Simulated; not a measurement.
```yaml
crystal:
  periodic: [false, false, false]
  atoms:
    - {symbol: Al, position_ang: [-0.696364, 0.968140, -0.874167]}
    - {symbol: H, position_ang: [-1.438419, 1.995115, -1.799887]}
    - {symbol: H, position_ang: [-0.862184, 1.191410, 0.891119]}
    - {symbol: H, position_ang: [0.955859, 1.393915, -0.340099]}
    - {symbol: Al, position_ang: [0.750125, 0.477196, 1.181391]}
    - {symbol: H, position_ang: [1.532095, -0.765595, 0.164951]}
    - {symbol: Xx, position_ang: [1.543427, 0.983640, 2.436925]}
    - {symbol: H, position_ang: [-0.285112, -0.965950, 1.397954]}
    - {symbol: Al, position_ang: [-0.053751, -1.445367, -0.307299]}
    - {symbol: H, position_ang: [-0.104830, -2.978659, -0.636691]}
    - {symbol: H, position_ang: [-1.579781, -0.526779, -0.441779]}
    - {symbol: H, position_ang: [0.238924, -0.327065, -1.672430]}
basis:
  gaussian: {orbitals: def2-mTZVPP}
magnetization: {spin_polarized: true, initial_magnetization: 2}
hamiltonian: {xc: {name: PBE-QIDH}}
output: {forces: true}
```

```sh
$ dft run in.yaml --threads 4 --pin off --events-out ev --progress --plain --max-ram 3916MiB
```

Shortened log:

```
Error: YAML parse error: error: line 10 column 16: `Xx` is not an element symbol (H … Og, case-exact)
  --> <input>:10:16
   |
 8 |     - {symbol: Al, position_ang: [0.750125, 0.477196, 1.181391]}
 9 |     - {symbol: H, position_ang: [1.532095, -0.765595, 0.164951]}
10 |     - {symbol: Xx, position_ang: [1.543427, 0.983640, 2.436925]}
   |                ^ `Xx` is not an element symbol (H … Og, case-exact)
11 |     - {symbol: H, position_ang: [-0.285112, -0.965950, 1.397954]}
12 |     - {symbol: Al, position_ang: [-0.053751, -1.445367, -0.307299]}
   |
```

In this input an element symbol is wrong. The program refused the input.

The run behind this (12 atoms in its input) lasted 0.05 s of wall time on 4 threads of Arm Neoverse V2. The host was shared with other jobs. The program was a development build.
